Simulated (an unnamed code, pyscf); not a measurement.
`[P]#[P]` + `[SiH4]` → `[PH]=[PH]` + `[SiH2]` [singlet], a concerted two-bond exchange on the singlet surface: H–Si, H–Si broken, H–P, H–P formed. Optimised with ωB97X-D3(BJ)/def2-SVP in PySCF. Wave-function energies: unnamed code, frozen core, RHF or UHF references. In kJ/mol, from the separated reactants. The separated product is trans-HP=PH, whereas the saddle brings both H atoms to the same side of the P–P bond, as in the cis isomer.

| level | barrier | reaction energy |
|---|---|---|
| r²SCAN/def2-TZVP | 179.43 | +220.73 |
| M06-2X/def2-TZVP | 212.85 | +209.46 |
| CCSD(T)/cc-pV(D+d)Z | 239.37 | +220.44 |
| CCSDT(Q)/cc-pV(D+d)Z | 237.17 | +220.53 |
| CCSD(T)/cc-pV(T+d)Z | 222.47 | +216.30 |
| CCSD(T)/cc-pV(Q+d)Z | 220.36 | +218.51 |

In cc-pV(D+d)Z, going from CCSD(T) to CCSDT(Q) shifts the barrier by -2.20 and the reaction energy by +0.09 kJ/mol. With HF in the quadruple-zeta basis and the correlation energy extrapolated as X⁻³ from X = 3, 4, CCSD(T) gives 217.41 and +219.20; adding the double-zeta shift gives ΔE‡ = 215.21 and ΔE = +219.29 kJ/mol, without core correlation, relativity or geometry relaxation at these levels. On the product side the descent ends in an adduct with a H–Si contact, 35.49 kJ/mol under the separated species and 36.20 kJ/mol under the saddle at ωB97X-D3(BJ)/def2-TZVP. At r²SCAN, and in the final estimate too (215.21 against 219.29 kJ/mol), this geometry lies under the separated products. These are single points on another level's saddle. They leave no reverse barrier counted from SiH₂ and trans-HP=PH, though one from the adduct may remain. The forward threshold to separated SiH₂ and cis-HP=PH lies above the reaction energy given here, since cis is the less stable isomer. What is counted as broken (H–Si) persists as a longer contact in the product adduct; parting that adduct is a step of its own. At ωB97X-D3(BJ)/def2-TZVP the barrier from the zero used here is 208.30 kJ/mol. The same reactants have a lower exit, to H₃Si–P=PH (barrier +169.91 kJ/mol at ωB97M-D3(BJ)/def2-TZVP, against +216.09 kJ/mol here). This is the saddle that the search found; another between the same sides may lie lower.
